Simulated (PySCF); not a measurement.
Lewis adducts of In(Cl)3. All species are isolated molecules in the gas phase. One relaxed conformer stands for each flexible species; it need not be the lowest. Strings in code marks are SMILES.

The four lowest singlet excitations (Tamm–Dancoff). All values below come from PBE-D3(BJ)/def2-TZVP // B3LYP-D3(BJ)/def2-SVP in PySCF 2.14.0. Excitations are Tamm–Dancoff values on a coarser integration grid. The basis has no diffuse functions, so Rydberg states are missing or too high.

| state | energy (eV) | wavelength (nm) | oscillator strength |
|---|---|---|---|
| S1 | 4.41 | 281 | 0.001 |
| S2 | 4.51 | 275 | 0.001 |
| S3 | 4.59 | 270 | 0.005 |
| S4 | 4.62 | 269 | 0.032 |

### Question
Identify which member gives these states.
(A) `c1ccncc1`
(B) `COC`
(C) [In(Cl)3(CH3OH)]
(D) `CO`

### Answer
C, [In(Cl)3(CH3OH)]
